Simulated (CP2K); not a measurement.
**C3H3FS (SMILES C=C1SC1F) at PM6**

Aim: the energy change on altering one bond length of C3H3FS at PM6, from 2 runs. 

The results are computed with CP2K 2026.2.

3 further runs of the same task are left out: 1 that didn't finish, 2 set aside as unsound or not needed.

## 1. The system as given

C3H3FS: 8 atoms, total charge 0, spin state singlet. SMILES: `C=C1SC1F`. The shape is that of a PBE0-D4/def2-TZVP optimisation.

Bond lengths: C1–C2 1.318 Å, C2–S3 1.735 Å, C2–C4 1.442 Å, S3–C4 1.820 Å, C4–F5 1.351 Å, C1–H6 1.083 Å, C1–H7 1.082 Å, C4–H8 1.086 Å. Some angles: C1–C2–S3 145.0°, C1–C2–C4 145.8°, S3–C2–C4 69.2°, C2–S3–C4 47.8°, C2–C4–S3 63.0°, C2–C4–F5 119.1°, S3–C4–F5 118.0°, C2–C1–H6 119.8°, C2–C1–H7 121.7°, C2–C4–H8 121.9°.

## 2. The energy at PM6

Input file mol.inp:

```
&FORCE_EVAL
  METHOD QS
  &DFT
    &QS
      METHOD PM6
      EPS_DEFAULT 1.0E-10
      &SE
        &COULOMB
          CUTOFF [angstrom] 50
          RC_RANGE [angstrom] 0
        &END COULOMB
        &EXCHANGE
          CUTOFF [angstrom] 50
          RC_RANGE [angstrom] 0
        &END EXCHANGE
      &END SE
    &END QS
    # isolated system
    &POISSON
      PERIODIC NONE
      POISSON_SOLVER ANALYTIC
    &END POISSON
    &SCF
      SCF_GUESS ATOMIC
      EPS_SCF 1.0E-06
      MAX_SCF 100
      ADDED_MOS 8
      &DIAGONALIZATION
        ALGORITHM STANDARD
      &END DIAGONALIZATION
      &MIXING
        METHOD DIRECT_P_MIXING
        ALPHA 0.4
      &END MIXING
    &END SCF
    # extra output
    &PRINT
      &MOMENTS
        PERIODIC F
        REFERENCE COM
        MAX_MOMENT 1
      &END MOMENTS
      &MO ON
        ENERGIES T
        OCCUPATION_NUMBERS T
        NDIGITS 6
        &EACH
          QS_SCF 0
        &END EACH
        ADD_LAST NUMERIC
      &END MO
      &HIRSHFELD OFF
      &END HIRSHFELD
    &END PRINT
  &END DFT
  # structure
  &SUBSYS
    &CELL
      ABC 12.7 14.1 11.9
      PERIODIC NONE
    &END CELL
    &COORD
      C      6.038950     8.263450     6.511300
      C      6.385150     7.027750     6.209200
      S      7.683450     6.003950     5.684900
      C      5.931050     5.668850     6.043400
      F      5.117250     5.370650     5.007100
      H      5.016550     8.482950     6.794600
      H      6.750350     9.078150     6.476800
      H      5.733150     5.021850     6.892900
    &END COORD
  &END SUBSYS
&END FORCE_EVAL

&GLOBAL
  PROJECT_NAME mol
  RUN_TYPE ENERGY
  PRINT_LEVEL MEDIUM
&END GLOBAL
```

Run with:

```bash
$ OMP_NUM_THREADS=1 cp2k.psmp mol.inp > mol.out
```

Standard output:

```text
CP2K| version string:                                       CP2K version 2026.2
[...]
 GLOBAL| Method name                                                        CP2K
[...]
 GLOBAL| Run type                                                         ENERGY
[...]
                             - Atoms:                                          8
[...]
                             - Spherical basis functions:                     28
[...]
 Number of electrons:                                                         28
[...]
     1 P_Mix/Diag. 0.40E+00    0.0     0.82023527       -32.6973554139 -3.27E+01
[...]
    26 DIIS/Diag.  0.17E-06    0.0     0.00000051       -38.6544504483 -8.81E-13
  *** SCF run converged in    26 steps ***
  Core-core repulsion energy [eV]:                           1925.13641477488773
  Core Hamiltonian energy [eV]:                             -1696.79115085072613
  Two-electron integral energy [eV]:                        -2560.37270567307041
  Electronic energy [eV]:                                   -2976.97750368726156
  Total energy [eV]:                                        -1051.84108891237361
  Atomic reference energy [eV]:                              1051.95428435677627
  Heat of formation [kcal/mol]:                                 2.61034916681825
[...]
 SE_DIPOLE| Moment [Debye]          0.26789603      -0.73782610      -1.32183935
 SE_DIPOLE| Derivative [a.u.]       0.00000000       0.00000000       0.00000000
 ENERGY| Total FORCE_EVAL ( QS ) energy [hartree]            -38.654450448279704
[...]
```

It took 0.28 s on 1 thread of Arm Neoverse V1, shared host.

## 3. The distorted shape at the same level

Input file gas.inp:

```
&GLOBAL
    PROJECT gas
    RUN_TYPE ENERGY
    PRINT_LEVEL MEDIUM
&END

&FORCE_EVAL
    METHOD QS
    &DFT
        # Quickstep
        &QS
            METHOD PM6
            EPS_DEFAULT 1.0E-10
            &SE
                &COULOMB
                    CUTOFF [angstrom] 50
                    RC_RANGE [angstrom] 0
                &END
                &EXCHANGE
                    CUTOFF [angstrom] 50
                    RC_RANGE [angstrom] 0
                &END
            &END
        &END
        &POISSON
            PERIODIC NONE
            POISSON_SOLVER ANALYTIC
        &END
        &SCF
            SCF_GUESS ATOMIC
            EPS_SCF 1.0E-06
            MAX_SCF 100
            ADDED_MOS 8
            &DIAGONALIZATION
                ALGORITHM STANDARD
            &END
            &MIXING
                METHOD DIRECT_P_MIXING
                ALPHA 0.4
            &END
        &END
        # extra output
        &PRINT
            &MOMENTS
                PERIODIC F
                REFERENCE COM
                MAX_MOMENT 1
            &END
            &MO ON
                ENERGIES T
                OCCUPATION_NUMBERS T
                NDIGITS 6
                &EACH
                    QS_SCF 0
                &END
                ADD_LAST NUMERIC
            &END
            &HIRSHFELD OFF
            &END
        &END
    &END
    &SUBSYS
        # box in angstrom
        &CELL
            ABC 12.7 14.1 11.9
            PERIODIC NONE
        &END
        &COORD
            C      6.038950     8.222734     6.511300
            C      6.385150     6.987034     6.209200
            S      7.683450     5.963233     5.684900
            C      5.931050     5.628134     6.043400
            F      5.117250     5.329933     5.007100
            H      5.016550     8.442234     6.794600
            H      6.821458     9.118866     6.473352
            H      5.733150     4.981134     6.892900
        &END
    &END
&END
```

Run with:

```bash
$ OMP_NUM_THREADS=1 cp2k.psmp -i gas.inp > gas.out 2>&1
```

Standard output:

```text
CP2K| version string:                                       CP2K version 2026.2
[...]
 GLOBAL| Method name                                                        CP2K
[...]
 GLOBAL| Run type                                                         ENERGY
[...]
                             - Atoms:                                          8
[...]
                             - Spherical basis functions:                     28
[...]
 Number of electrons:                                                         28
[...]
     1 P_Mix/Diag. 0.40E+00    0.0     0.82018653       -32.7479613978 -3.27E+01
[...]
    26 DIIS/Diag.  0.17E-06    0.0     0.00000043       -38.6493008727 -8.10E-13
  *** SCF run converged in    26 steps ***
  Core-core repulsion energy [eV]:                           1919.44848235641143
  Core Hamiltonian energy [eV]:                             -1696.03143600717931
  Two-electron integral energy [eV]:                        -2550.23601636879221
  Electronic energy [eV]:                                   -2971.14944419157518
  Total energy [eV]:                                        -1051.70096183516375
  Atomic reference energy [eV]:                              1051.95428435677627
  Heat of formation [kcal/mol]:                                 5.84175658938292
[...]
 SE_DIPOLE| Moment [Debye]          0.21771479      -0.92185628      -1.34439751
 SE_DIPOLE| Derivative [a.u.]       0.00000000       0.00000000       0.00000000
 ENERGY| Total FORCE_EVAL ( QS ) energy [hartree]            -38.649300872721604
[...]
```

Wall time 0.28 s (1 thread of Arm Neoverse V1, shared host).

## 4. Outcome

At PM6:

| quantity | value |
| --- | --- |
| first shape: total energy | -38.65445 Eh |
| first shape: dipole moment | 1.54 D |
| first shape: HOMO energy | -9.27 eV |
| first shape: LUMO energy | -0.60 eV |
| first shape: HOMO–LUMO gap | 8.67 eV |
| first shape: heat of formation | 2.6 kcal/mol |
| distorted shape: total energy | -38.64930 Eh |
| distorted shape: dipole moment | 1.64 D |
| distorted shape: HOMO energy | -9.23 eV |
| distorted shape: LUMO energy | -0.56 eV |
| distorted shape: HOMO–LUMO gap | 8.67 eV |
| distorted shape: heat of formation | 5.8 kcal/mol |
| energy change with the C1–H7 bond stretched from 1.082 to 1.190 Å | 0.140 eV |

What this shows: With the C1–H7 bond stretched from 1.082 to 1.190 Å the energy rises by 0.14 eV (3.2 kcal/mol). The first shape isn't relaxed at this level, so the change isn't measured from a minimum.
